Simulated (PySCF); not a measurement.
A species of formula C3H5FS has this rotational fingerprint, computed with CAM-B3LYP/def2-SVPD in PySCF (dipole) on a GFN2-xTB geometry, gas phase:

| Quantity | Value |
| --- | --- |
| Rotational constants | A = 5981, B = 3522, C = 3101 MHz |
| Dipole components | \|μa\| = 0.63 D, \|μb\| = 1.52 D, \|μc\| = 1.59 D |
| Inertial defect | -65.04 u·Å² |
| κ | -0.71 |

Question: Which structure is it? (One computed conformer of each.)
A. `C[C@@H]1S[C@H]1F`
B. `C[C@@]1(F)CS1`
C. `[F:1][C@@H:2]1[CH2:3][C@@H:4]1[SH:5]` with C3–C4–S5–H -57°

Answer: B. It is C[C@@]1(F)CS1, an asymmetric top, point group C1. The candidates at the same level (rigid rotor, commonest isotopes):

| SMILES | A (MHz) | B (MHz) | C (MHz) | μa (D) | μb (D) | μc (D) | Δ (u·Å²) | point group | rotor |
| --- | --- | --- | --- | --- | --- | --- | --- | --- | --- |
| C[C@@]1(F)CS1 | 5981 | 3522 | 3101 | 0.63 | 1.52 | 1.59 | -65.04 | C1 | asymmetric top |
| C[C@@H]1S[C@H]1F | 5607 | 3601 | 2419 | 1.92 | 1.38 | 0.44 | -21.52 | C1 | asymmetric top |
| F[C@@H]1C[C@@H]1S | 6867 | 3032 | 2398 | 1.19 | 1.75 | 0.45 | -29.51 | C1 | asymmetric top |

`C[C@@H]1S[C@H]1F` has C 22 % too low; `F[C@@H]1C[C@@H]1S` has C 23 % too low. No structure here is proved a minimum.

Run times: 3 timed runs behind this (TDDFT CAM-B3LYP/def2-SVPD; inputs of 10 atoms) took 14 to 29 s of wall time each, on one thread of Arm Neoverse N1 (where recorded). Some hosts were shared, so the times are rough.
